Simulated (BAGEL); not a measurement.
# singlet [SiN2H5]+, step by step

Aim: a single-point energy (singlet [SiN2H5]+, HF/def2-SV(P)), then a single-point energy (doublet SiN2H5, NEVPT2(3,3)/def2-SV(P)), then a single-point energy (doublet SiN2H5, CASPT2(3,3)/def2-SV(P)) of H5N2Si. 

Program for the calculation: BAGEL 1.2.2.

## Step 1: Starting point

[SiN2H5]+: 8 atoms, total charge +1, spin state singlet. SMILES of the parent species: `N[SiH]N`. The Si2–H6 distance was set to 2.407 Å, away from the relaxed value. That shape belongs to the parent species and isn't relaxed for this state. At this shape a bond of the SMILES string is far longer than usual.

Bond lengths: N1–Si2 1.713 Å, Si2–N3 1.720 Å, N1–H4 1.008 Å, N1–H5 1.005 Å, N3–H7 1.008 Å, N3–H8 1.008 Å. Angles: N1–Si2–N3 106.1°, Si2–N1–H4 122.2°, Si2–N1–H5 121.8°, Si2–N3–H7 120.2°, Si2–N3–H8 119.6°, H4–N1–H5 112.8°, H7–N3–H8 111.5°. A long bond or contact: Si2–H6 2.407 Å.

## Step 2: A single-point energy at HF/def2-SV(P) (density fitting with svp-jkfit) (run 1)

job.json reads:

```json
{ "bagel" : [

{
  "title" : "molecule",
  "basis" : "def2-sv_p_.json",
  "df_basis" : "svp-jkfit",
  "angstrom" : "false",
  "geometry" : [
    { "atom" : "N", "xyz" : [    -2.15469407,     0.29782462,    -2.89835611 ] },
    { "atom" : "Si", "xyz" : [     0.78326313,     0.21807817,    -1.54228864 ] },
    { "atom" : "N", "xyz" : [     1.27799343,    -2.86689972,    -0.64315695 ] },
    { "atom" : "H", "xyz" : [    -3.64927847,    -0.60470858,    -2.13547367 ] },
    { "atom" : "H", "xyz" : [    -2.66416424,     1.67222243,    -4.10494624 ] },
    { "atom" : "H", "xyz" : [     1.35379980,     2.55887815,     2.31510348 ] },
    { "atom" : "H", "xyz" : [     1.16706651,    -4.26794267,    -1.92873763 ] },
    { "atom" : "H", "xyz" : [     2.56187336,    -3.25977379,     0.70686340 ] }
  ]
},

{ "title" : "hf", "charge" : 1 },

{ "title" : "print", "file" : "orbitals.molden", "orbitals" : "true" }

]}
```

The basis set def2-SV(P) is read from a file made from the Basis Set Exchange's data (not shown).

Run with:

```
$ BAGEL_NUM_THREADS=1 BAGEL job.json > job.out
```

The log of the run:

```text
* using 1 threads per process

  ===============================================================
  ===============================================================

  *** Geometry ***

  { "atom" : "N", "xyz" : [     -2.154694,      0.297825,     -2.898356 ] },
  { "atom" : "Si", "xyz" : [      0.783263,      0.218078,     -1.542289 ] },
  { "atom" : "N", "xyz" : [      1.277993,     -2.866900,     -0.643157 ] },
  { "atom" : "H", "xyz" : [     -3.649278,     -0.604709,     -2.135474 ] },
  { "atom" : "H", "xyz" : [     -2.664164,      1.672222,     -4.104946 ] },
  { "atom" : "H", "xyz" : [      1.353800,      2.558878,      2.315103 ] },
  { "atom" : "H", "xyz" : [      1.167067,     -4.267943,     -1.928738 ] },
  { "atom" : "H", "xyz" : [      2.561873,     -3.259774,      0.706863 ] },

  Number of auxiliary basis functions:      372

  Since a DF basis is specified, we compute 2- and 3-index integrals:
    o Being stored without compression. Storage requirement is 0.009 GB

  Number of basis functions:       56
  Number of electrons      :       33

    * METHOD: MOLECULE                             0.12

  *** RHF ***

  === Nuclear Repulsion ===
   108.4372033185

      * DIIS with orbital gradients will be used.

  === RHF iteration (def2-sv_p_.json) ===
      0       -399.95845255          0.02734285           0.02
      1       -400.09896313          0.01875566           0.02
      2       -400.17927313          0.00185531           0.02
      3       -400.18079445          0.00066504           0.02
      4       -400.18091676          0.00017048           0.02
      5       -400.18093239          0.00005800           0.02
      6       -400.18093452          0.00002491           0.02
      7       -400.18093507          0.00000932           0.02
      8       -400.18093516          0.00000243           0.02
      9       -400.18093516          0.00000136           0.02
     10       -400.18093516          0.00000035           0.02
     11       -400.18093516          0.00000018           0.02
     12       -400.18093516          0.00000006           0.02
     13       -400.18093516          0.00000003           0.02
     14       -400.18093516          0.00000001           0.02
    * SCF iteration converged.

    * Permanent dipole moment:
           (   -0.573786,    -0.449953,    -0.059967) a.u.

    * METHOD: HF                                   0.45

    * METHOD: PRINT                                0.01

  ===============================================================
```

It took 0.71 s on 1 thread of Arm Neoverse V1, shared host; peak memory 0.15 GiB.

## Step 3: Doublet neutral SiN2H5: a single-point energy at NEVPT2(3,3)/def2-SV(P) (density fitting with svp-jkfit) (run 2)

calc.json reads:

```json
{ "bagel" : [

{
  "title" : "molecule",
  "basis" : "def2-sv_p_.json",
  "df_basis" : "svp-jkfit",
  "angstrom" : "false",
  "geometry" : [
    { "atom" : "N", "xyz" : [    -2.15469407,     0.29782462,    -2.89835611 ] },
    { "atom" : "Si", "xyz" : [     0.78326313,     0.21807817,    -1.54228864 ] },
    { "atom" : "N", "xyz" : [     1.27799343,    -2.86689972,    -0.64315695 ] },
    { "atom" : "H", "xyz" : [    -3.64927847,    -0.60470858,    -2.13547367 ] },
    { "atom" : "H", "xyz" : [    -2.66416424,     1.67222243,    -4.10494624 ] },
    { "atom" : "H", "xyz" : [     1.35379980,     2.55887815,     2.31510348 ] },
    { "atom" : "H", "xyz" : [     1.16706651,    -4.26794267,    -1.92873763 ] },
    { "atom" : "H", "xyz" : [     2.56187336,    -3.25977379,     0.70686340 ] }
  ]
},

{
  "title" : "hf",
  "charge" : 1
},

{
  "title" : "casscf",
  "nstate" : 1,
  "nact" : 3,
  "nclosed" : 15,
  "nspin" : 1,
  "active" : [16, 17, 18],
  "maxiter" : 200,
  "natocc" : "true"
},

{
  "title" : "nevpt2",
  "nstate" : 1,
  "nact" : 3,
  "nclosed" : 15,
  "nspin" : 1,
  "active" : [16, 17, 18],
  "maxiter" : 200,
  "natocc" : "true",
  "ncore" : 7
},

{
  "title" : "print",
  "file" : "orbitals.molden",
  "orbitals" : "true"
}

]}
```

The basis set def2-SV(P) is read from a file made from the Basis Set Exchange's data (not shown).

Run with:

```
$ BAGEL_NUM_THREADS=1 BAGEL calc.json > calc.out
```

The log of the run:

```text
* using 1 threads per process

  ===============================================================
  ===============================================================

  *** Geometry ***

  { "atom" : "N", "xyz" : [     -2.154694,      0.297825,     -2.898356 ] },
  { "atom" : "Si", "xyz" : [      0.783263,      0.218078,     -1.542289 ] },
  { "atom" : "N", "xyz" : [      1.277993,     -2.866900,     -0.643157 ] },
[... 4 lines of this table left out ...]
  { "atom" : "H", "xyz" : [      2.561873,     -3.259774,      0.706863 ] },

  Number of auxiliary basis functions:      372

  Since a DF basis is specified, we compute 2- and 3-index integrals:
    o Being stored without compression. Storage requirement is 0.009 GB

[... 18 lines left out ...]
    * SCF iteration converged.
[... 1 line left out ...]
    * Permanent dipole moment:
[... 28 lines left out ...]
    * Second-order optimization converged. *
[... 11 lines left out ...]
     * ci vector, state   0, <S^2> = 0.7500
       2a.    -0.9574333594
       aba     0.1964211014
       .a2    -0.1382158600
       baa     0.0985693378
       aab     0.0978517636
       .2a    -0.0620184257

    * METHOD: CASSCF                               1.55

    * freezing 7 orbitals

  === DF-NEVPT2 calculation ===

    * 3-index integral transformation done
    * assembly done

      NEVPT2 correlation energy:   -0.3814587957      0.05

          (+0)     -0.3258263053
          (+0)'    -0.0064441806
          (+1)     -0.0168120656
          (+1)'    -0.0004698806
          (+2)     -0.0005102509
          (-1)     -0.0230078256
          (-1)'    -0.0026694711
          (-2)     -0.0057188160

      NEVPT2 total energy:       -400.8797950138

    * METHOD: NEVPT2                               0.11

    * METHOD: PRINT                                0.01

  ===============================================================
```

It took 2.4 s on 1 thread of Arm Neoverse V1, shared host; peak memory 0.15 GiB.

## Step 4: Doublet neutral SiN2H5: the energy at CASPT2(3,3)/def2-SV(P) (density fitting with svp-jkfit) (run 3)

calc.json reads:

```json
{ "bagel" : [

{
  "title" : "molecule",
  "basis" : "def2-sv_p_.json",
  "df_basis" : "svp-jkfit",
  "angstrom" : false,
  "geometry" : [
    { "atom" : "N", "xyz" : [ -2.15469407,  0.29782462, -2.89835611 ] },
    { "atom" : "Si", "xyz" : [  0.78326313,  0.21807817, -1.54228864 ] },
    { "atom" : "N", "xyz" : [  1.27799343, -2.86689972, -0.64315695 ] },
    { "atom" : "H", "xyz" : [ -3.64927847, -0.60470858, -2.13547367 ] },
    { "atom" : "H", "xyz" : [ -2.66416424,  1.67222243, -4.10494624 ] },
    { "atom" : "H", "xyz" : [  1.35379980,  2.55887815,  2.31510348 ] },
    { "atom" : "H", "xyz" : [  1.16706651, -4.26794267, -1.92873763 ] },
    { "atom" : "H", "xyz" : [  2.56187336, -3.25977379,  0.70686340 ] }
  ]
},
{
  "title" : "hf",
  "charge" : 1
},
{
  "title" : "casscf",
  "nstate" : 1,
  "nact" : 3,
  "nclosed" : 15,
  "charge" : 0,
  "nspin" : 1,
  "active" : [16, 17, 18],
  "maxiter" : 200,
  "natocc" : true
},
{
  "title" : "print",
  "file" : "orbitals.molden",
  "orbitals" : true
},
{
  "title" : "smith",
  "method" : "caspt2",
  "ms" : true,
  "xms" : true,
  "sssr" : true,
  "shift" : 0.2,
  "shift_imag" : true,
  "ncore" : 7
}

]}
```

The basis set def2-SV(P) is read from a file made from the Basis Set Exchange's data (not shown).

Run with:

```
$ BAGEL_NUM_THREADS=1 BAGEL calc.json > calc.out
```

The log of the run:

```text
* using 1 threads per process

  ===============================================================
  ===============================================================

  *** Geometry ***

  { "atom" : "N", "xyz" : [     -2.154694,      0.297825,     -2.898356 ] },
  { "atom" : "Si", "xyz" : [      0.783263,      0.218078,     -1.542289 ] },
  { "atom" : "N", "xyz" : [      1.277993,     -2.866900,     -0.643157 ] },
[... 4 lines of this table left out ...]
  { "atom" : "H", "xyz" : [      2.561873,     -3.259774,      0.706863 ] },

  Number of auxiliary basis functions:      372

  Since a DF basis is specified, we compute 2- and 3-index integrals:
    o Being stored without compression. Storage requirement is 0.009 GB

[... 18 lines left out ...]
    * SCF iteration converged.
[... 1 line left out ...]
    * Permanent dipole moment:
[... 28 lines left out ...]
    * Second-order optimization converged. *
[... 11 lines left out ...]
     * ci vector, state   0, <S^2> = 0.7500
[... 20 lines left out ...]
    * Zeroth order energy : state  0       -0.7763034008
[... 4 lines left out ...]
       #      aibj      arbs      arbi      airj      risj      airs      arst      rist         Etot      error   time
[... 2 lines left out ...]
       0  -0.32568  -0.00737  -0.02419  -0.01843  -0.00079  -0.00606  -0.00264  -0.00043   -0.3855817  0.0011950   0.03
       1  -0.32578  -0.00740  -0.02422  -0.01854  -0.00083  -0.00613  -0.00268  -0.00045   -0.3860380  0.0001842   0.02
       2  -0.32578  -0.00741  -0.02422  -0.01855  -0.00083  -0.00613  -0.00268  -0.00045   -0.3860494  0.0000317   0.02
       3  -0.32578  -0.00741  -0.02422  -0.01855  -0.00083  -0.00613  -0.00268  -0.00045   -0.3860497  0.0000056   0.03
       4  -0.32578  -0.00741  -0.02422  -0.01855  -0.00083  -0.00613  -0.00268  -0.00045   -0.3860497  0.0000009   0.03

      ------------------------------------------------------------------------------------------------------------------

    * CASPT2 energy : state  0     -400.8864878122
        w/o shift correction       -400.8843859316
        reference weight              0.8855522572

    * METHOD: SMITH                                0.23

  ===============================================================
```

It took 2.5 s on 1 thread of Arm Neoverse V1, shared host; peak memory 0.15 GiB.

## Step 5: Summary of results

| quantity | value |
| --- | --- |
| run 1, HF/def2-SV(P): total energy | -400.18094 Eh |
| run 1, HF/def2-SV(P): HOMO energy | -15.75 eV |
| run 1, HF/def2-SV(P): LUMO energy | -7.03 eV |
| run 1, HF/def2-SV(P): HOMO–LUMO gap | 8.72 eV |
| doublet neutral SiN2H5, run 2: total energy | -400.87980 Eh |
| doublet neutral SiN2H5, run 3: total energy | -400.88649 Eh |
